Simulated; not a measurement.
## Nudged elastic band run: C3H4O

The input (input.yaml):

```yaml
crystal:
  periodic: [false, false, false]
  atoms:
    - { symbol: C, position_ang: [0.301456, 1.611984, -1.326749] }
    - { symbol: C, position_ang: [0.486036, 0.544642, -0.776001] }
    - { symbol: O, position_ang: [0.707567, -0.597164, -0.206049] }
    - { symbol: C, position_ang: [-0.221267, -0.964827, 0.826107] }
    - { symbol: H, position_ang: [0.152563, 2.549838, -1.824243] }
    - { symbol: H, position_ang: [-0.201372, -0.221413, 1.638443] }
    - { symbol: H, position_ang: [0.106904, -1.942212, 1.199444] }
    - { symbol: H, position_ang: [-1.239689, -1.038149, 0.41325] }
basis:
  gaussian: { orbitals: def2-SVP }
hamiltonian:
  xc: r2scan
neb:
  order_check: false
  images: 7
  f_tol: 0.03
  max_iterations: 60
  initial_path: linear
  final_atoms:
    - { symbol: C, position_ang: [0.52651152, 1.60406088, -1.26723049] }
    - { symbol: C, position_ang: [0.02319969, 0.56061565, -0.90039883] }
    - { symbol: O, position_ang: [-0.52484897, -0.55573261, -0.53853051] }
    - { symbol: C, position_ang: [-0.26627218, -0.96332789, 0.81417772] }
    - { symbol: H, position_ang: [0.96226437, 2.52319163, -1.60582885] }
    - { symbol: H, position_ang: [-0.65649419, -0.21286983, 1.51945707] }
    - { symbol: H, position_ang: [0.81566484, -1.09528633, 0.97174217] }
    - { symbol: H, position_ang: [-0.78782707, -1.91795251, 0.95081372] }
```

Command:

```bash
$ dft run input.yaml --threads 1 --pin off --max-ram 2048MiB --backend cpu --events-out ev --progress --plain --runs-dir out
```

Output, in part (warnings, iteration lines, the closing report on the highest movable image, with atoms numbered from 0):

```
NEB end point (image 0): max|allowed force component| = 5.505e-3 eV/Å (the criterion of neb.relax_end_points is 1.000e-2)
NEB end point (image 8): max|allowed force component| = 2.056e-3 eV/Å (the criterion of neb.relax_end_points is 1.000e-2)
NEB iter   1: max|band force component| = 8.052e0 eV/Å  barrier→ = 2.2365 eV  barrier← = 2.2365 eV  Δτ_max = 0.1592 Å  (238 SCF iters)
NEB iter   2: max|band force component| = 2.250e0 eV/Å  barrier→ = 0.3202 eV  barrier← = 0.3202 eV  Δτ_max = 0.0744 Å  (207 SCF iters)
NEB iter   3: max|band force component| = 1.089e0 eV/Å  barrier→ = 0.1330 eV  barrier← = 0.1329 eV  Δτ_max = 0.1013 Å  (208 SCF iters)
NEB iter   4: max|band force component| = 3.861e-1 eV/Å  barrier→ = 0.0717 eV  barrier← = 0.0717 eV  CI = image 4  Δτ_max = 0.0517 Å  (207 SCF iters)
NEB iter   5: max|band force component| = 9.575e-2 eV/Å  barrier→ = 0.0609 eV  barrier← = 0.0609 eV  CI = image 4  Δτ_max = 0.0185 Å  (206 SCF iters)
NEB iter   6: max|band force component| = 4.623e-2 eV/Å  barrier→ = 0.0598 eV  barrier← = 0.0598 eV  CI = image 4  Δτ_max = 0.0041 Å  (213 SCF iters)
NEB iter   7: max|band force component| = 2.807e-2 eV/Å  barrier→ = 0.0596 eV  barrier← = 0.0596 eV  CI = image 4  Δτ_max = 0.0000 Å  (360 SCF iters)
Total energy: -5213.19803675 eV, -191.5814942181 hartree
Atom 0 at     0.619418     1.638926    -1.212981 Å, force     0.000643     0.001923    -0.002928 eV/Å
Atom 1 at     0.354697     0.500720    -0.878819 Å, force     0.003387    -0.008864    -0.012667 eV/Å
Atom 2 at     0.083661    -0.723365    -0.562413 Å, force    -0.008366     0.002613     0.027518 eV/Å
Atom 3 at    -0.370324    -0.972687     0.781792 Å, force     0.002784     0.004400    -0.007761 eV/Å
Atom 4 at     0.856269     2.637688    -1.521894 Å, force    -0.000828     0.003026     0.004387 eV/Å
Atom 5 at    -0.416546    -0.035850     1.353989 Å, force     0.000586     0.002683    -0.000412 eV/Å
Atom 6 at     0.332709    -1.671228     1.257172 Å, force     0.006533    -0.003685    -0.002341 eV/Å
Atom 7 at    -1.367685    -1.431504     0.727356 Å, force    -0.004738    -0.002096    -0.005797 eV/Å
Dipole moment:    -0.152208    -0.141004     0.424499 e Å
```

It converged. Another band between the same ends (7 images) ends at a top of the same energy, where a vibrational analysis finds 1 clearly imaginary mode.

Final band (atoms are numbered from 1 in the order of the input):

| image | path coordinate (Å) | energy (kcal/mol) | dihedral C2–O3–C4–H6 (°) |
| --- | --- | --- | --- |
| 0 | 0.00 | 0.0 | -61 |
| 1 | 0.32 | 0.2 | -47 |
| 2 | 0.64 | 0.7 | -32 |
| 3 | 0.97 | 1.2 | -17 |
| 4 | 1.29 | 1.4 | 0 |
| 5 | 1.61 | 1.2 | 17 |
| 6 | 1.94 | 0.6 | 33 |
| 7 | 2.26 | 0.2 | 47 |
| 8 | 2.59 | 0.0 | 61 |

Run time: 2.7 min on 1 thread of Arm Neoverse V1 (shared host), peak memory 0.14 GiB.
